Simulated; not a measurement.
Input file:

```yaml
crystal:
  periodic: [false, false, false]
  atoms:
    - {symbol: N, position_ang: [0.000000, -0.294753, 1.597255]}
    - {symbol: O, position_ang: [0.000000, 0.427443, 0.529787]}
    - {symbol: Si, position_ang: [0.000000, -0.096502, -1.098380]}
basis:
  gaussian: {orbitals: cc-pVDZ}
magnetization: {spin_polarized: false, initial_magnetization: 1}
correlation: {method: sc_nevpt2, electrons: outside_noble_gas, active_space: {window: {electrons: 3, orbitals: 3}, places: [1, 2]}}
```

```sh
$ dft run in.yaml --threads 1 --pin off --events-out ev --progress --plain --max-ram 2393MiB
```

(1) One thing in this input was set wrong on purpose, beside settings that are merely unusual. What is the gravest fault, and what does the program do?

Answers

(1) Two definitions of the active space. How the run ends: refused.
```
Error: invalid value for `correlation.active_space`: name one of window, places and ras
```

Run time: the run behind this (3 atoms in its input) lasted 0.03 s of wall time on one thread of Arm Neoverse V1. The host was shared, and the program was a development build.
